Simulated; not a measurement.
Input (PBE0/6-31G*):

Input:
```yaml
crystal:
  periodic: [false, false, false]
  atoms:
    - {symbol: C, position_ang: [-0.69272317, 0.11838624, -0.00471318]}
    - {symbol: N, position_ang: [0.69817852, -0.11549684, -0.01936428]}
    - {symbol: H, position_ang: [-1.22204869, -0.63877871, -0.58426364]}
    - {symbol: H, position_ang: [-0.91948182, 1.14289724, -0.30190122]}
    - {symbol: H, position_ang: [-1.04052385, 0.01034810, 1.04968316]}
    - {symbol: H, position_ang: [1.08188890, -1.05423543, -0.13393290]}
    - {symbol: H, position_ang: [1.36925485, 0.63792927, 0.13424367]}
basis:
  gaussian:
    orbitals: 6-31G*
hamiltonian:
  xc: {name: PBE0}
total_charge: 1
magnetization: {spin_polarized: true, initial_magnetization: 1}
```

Output:

```
WARN dft: RAYON_NUM_THREADS=1 ignored (pool sized by the plan → 1); use --threads N
Functional definition: PBE0
integrals: 0.01 GiB planned
443 factors; integrals over basis functions are off by at most 7.8e-4 eV
mean field: 0.11 GiB planned
mean field evaluation 1: about -2588.9326 eV, gradient 4.1e1 eV
mean field evaluation 2: about -2588.1423 eV, gradient 4.3e1 eV
mean field evaluation 4: about -2596.3358 eV, gradient 2.4e0 eV
mean field evaluation 8: about -2596.3556 eV, gradient 1.4e-2 eV
mean field evaluation 16: about -2596.3556 eV, gradient 6.5e-6 eV
mean field -2596.35560132 eV, -95.4143084757 hartree, gradient 6.5e-6 eV, S^2 0.754712; 0 other end points of the search recorded, 0 dependent functions left out
reference -2596.35561443 eV, -95.4143089571 hartree; 9, 8 occupied and 31, 32 virtual orbitals, 443 factors
Total energy: -2596.35561443 eV, -95.4143089571 hartree
```
